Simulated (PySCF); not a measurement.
# BH2Cl− (SMILES [BH2-]Cl): U-wB97X-V/STO-6G

Aim: the vertical doublet–quartet gap of BH2Cl− at U-wB97X-V/STO-6G, from 2 runs. The job is set up through a Python script.

The results are computed with PySCF 2.14.0.

10 further runs of the same task are left out: 1 that didn't finish, 9 set aside as unsound or not needed.

## 1. The system as given

BH2Cl−: 4 atoms, total charge -1, spin state doublet. SMILES: `[BH2-]Cl`. The coordinates come from a GFN2-xTB relaxation.

Bond lengths: B1–Cl2 1.923 Å, B1–H3 1.212 Å, B1–H4 1.212 Å. Angles: Cl2–B1–H3 107.8°, Cl2–B1–H4 107.8°, H3–B1–H4 115.8°.

## 2. The energy at U-wB97X-V/STO-6G

job.py reads:

```python
from pyscf import gto, dft

molecule = gto.M(
    atom='''
B     -0.137459    -0.367212    -0.637348
Cl     2.627022     0.117843     1.671935
H     -1.821639    -1.422113     0.500078
H     -0.667943     1.671463    -1.534665
''',
    spin=1,
    max_memory=1860,
    verbose=4,
    basis='sto-6g',
    unit='bohr',
    charge=-1,
)

mf = dft.UKS(molecule, xc='wb97x-v')
mf.conv_tol = 1e-10
mf.nlcgrids.level = 1
mf.grids.level = 5
mf.kernel()
if not mf.converged:
    mf = mf.newton().run(mf.mo_coeff, mf.mo_occ)

e_tot = mf.e_tot
print('Final energy', e_tot)
```

Command:

```
$ OMP_NUM_THREADS=1 python job.py
```

The program printed:

```text
PySCF version 2.14.0

[INPUT] num. atoms = 4
[INPUT] num. electrons = 25
[INPUT] charge = -1
[INPUT] spin (= nelec alpha-beta = 2S) = 1
[INPUT] symmetry False subgroup None
[INPUT] Mole.unit = bohr
[INPUT] Symbol           X                Y                Z      unit          X                Y                Z       unit  Magmom
[INPUT]  1 B     -0.072740170236  -0.194320221976  -0.337270037025 AA   -0.137459000000  -0.367212000000  -0.637348000000 Bohr   0.0
[INPUT]  2 Cl     1.390160174985   0.062359830066   0.884749900140 AA    2.627022000000   0.117843000000   1.671935000000 Bohr   0.0
[INPUT]  3 H     -0.963969845323  -0.752549790953   0.264629881282 AA   -1.821639000000  -1.422113000000   0.500078000000 Bohr   0.0
[INPUT]  4 H     -0.353460213794   0.884500128496  -0.812109744397 AA   -0.667943000000   1.671463000000  -1.534665000000 Bohr   0.0

[... 52 lines left out ...]
WARN: HOMO -0.00644517292747493 >= LUMO -0.00644517292747615
[... 38 lines left out ...]
converged SCF energy = -484.444610371671  <S^2> = 0.75155177  2S+1 = 2.0015512
Final energy -484.4446103716714
```

Run time: 13 s. Hardware: 1 thread of Arm Neoverse V2, shared host; peak memory 0.19 GiB.

## 3. The quartet

run.py reads:

```python
from pyscf import gto, dft

mol = gto.M(
    atom=[
    ('B', (-0.072740, -0.194320, -0.337270)),
    ('Cl', (1.390160, 0.062360, 0.884750)),
    ('H', (-0.963970, -0.752550, 0.264630)),
    ('H', (-0.353460, 0.884500, -0.812110)),
],
    verbose=3,
    max_memory=1860,
    spin=3,
    charge=-1,
    basis='sto-6g',
)

ks = dft.UKS(mol, xc='wb97x-v')
ks.nlcgrids.level = 1
ks.conv_tol = 1e-10
ks.grids.level = 5
ks.kernel()
if not ks.converged:
    ks = ks.newton().run(ks.mo_coeff, ks.mo_occ)

etot = ks.e_tot
print('E = %.10f Eh' % etot)
```

Command:

```
$ OMP_NUM_THREADS=1 python run.py
```

The program printed:

```text
WARN: HOMO 0.219578635537728 >= LUMO -0.323220127098539

WARN: HOMO 0.450553770527075 >= LUMO 0.22069956787836

WARN: HOMO 0.411259718606457 >= LUMO 0.231700906996727

WARN: HOMO 0.410239321709794 >= LUMO 0.234308408186346

WARN: HOMO 0.410878416639775 >= LUMO 0.232599694083417

WARN: HOMO 0.410221223735157 >= LUMO 0.232865310713764

WARN: HOMO 0.410278095350988 >= LUMO 0.232903920771176

WARN: HOMO 0.410297554924715 >= LUMO 0.232863814968424

WARN: HOMO 0.410298282970357 >= LUMO 0.232879419678411

WARN: HOMO 0.41029895934268 >= LUMO 0.232876003879362

WARN: HOMO 0.410298909928059 >= LUMO 0.232876610900335

WARN: HOMO 0.410298941928925 >= LUMO 0.232876444986604

WARN: HOMO 0.410298927559266 >= LUMO 0.232876450369653

WARN: HOMO 0.410298918275553 >= LUMO 0.232876432457376

converged SCF energy = -484.015059529134  <S^2> = 3.7500469  2S+1 = 4.0000235
E = -484.0150595291 Eh
```

Wall time 17 s (1 thread of Arm Neoverse V2, shared host); peak memory 0.2 GiB.

## 4. Outcome

Level: U-wB97X-V/STO-6G.

```
                                        quantity          value
                           doublet: total energy  -484.44461 Eh
     doublet: HOMO energy (highest over α and β)        3.16 eV
      doublet: LUMO energy (lowest over α and β)       13.84 eV
                                   doublet: ⟨S²⟩          0.752
                           quartet: total energy  -484.01506 Eh
     quartet: HOMO energy (highest over α and β)       11.16 eV
                                   quartet: ⟨S²⟩          3.750
vertical energy of the quartet above the doublet      11.689 eV
```

**Reading.** At this shape the quartet lies 11.69 eV (270 kcal/mol) above the doublet. For an anion a state so high probably lies above electron detachment. In a minimal basis such a difference can be off by several eV, whatever the method. The HOMO (doublet) lies at positive energy, 3.16 eV; only total energies tell whether the electron is bound. The HOMO (quartet) lies at positive energy, 11.16 eV; only total energies tell whether the electron is bound.
